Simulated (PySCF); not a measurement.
Gas-phase reaction: t-C₂H₂Cl₂ + H₂ → 2 CH₂Cl

Energies from PySCF (xtb for GFN2), thermal terms from the rigid-rotor harmonic-oscillator model, ideal gas at 1 bar. † marks an energy on the PBE0/def2-TZVP geometry and frequencies; other levels use their own. MP2 freezes the core. 6-31G* has spherical d functions here. Open shells (unrestricted): CH₂Cl (multiplicity 2); the rest are closed-shell singlets. GFN2 has no spin-polarisation term. B3LYP is the form with VWN-RPA correlation. CH₂Cl: computed as isolated molecules; such fragments, hydroxides, amides, oligomers or adducts are transient or little studied in the gas. MP2 isn't extrapolated to the basis-set limit; its ΔH°(298 K) is 238.6 kJ in def2-SVP and 243.3 kJ in def2-TZVPP. The harmonic model lacks anharmonicity and excited electronic states, which grow with temperature; levels with a mode under 35 cm⁻¹ are left out. Warning, point group unlike the PBE0 one: CH₂Cl (B3LYP/6-31G*).

ΔH° and ΔS° at 298 K: B3LYP/6-31G* 207 kJ, 91 J/K; GFN2-xTB 301 kJ, 79 J/K; M06-2X/def2-TZVP† 229 kJ, 72 J/K; MP2/def2-TZVPP† 243 kJ, 72 J/K.

### Question
With the heat capacities included, give log10 K (1 bar) at 500, 600, 1200, 1400, 1600 K from B3LYP/6-31G*, GFN2-xTB, M06-2X/def2-TZVP†, MP2/def2-TZVPP†.

### Answer
| T (K) | B3LYP/6-31G* | GFN2-xTB | M06-2X/def2-TZVP† | MP2/def2-TZVPP† |
|---|---|---|---|---|
| 500 | -16.9 | -27.4 | -20.2 | -21.7 |
| 600 | -13.3 | -22.2 | -16.2 | -17.5 |
| 1200 | -4.5 | -9.2 | -6.4 | -7.0 |
| 1400 | -3.3 | -7.4 | -5.1 | -5.6 |
| 1600 | -2.3 | -6.1 | -4.0 | -4.5 |
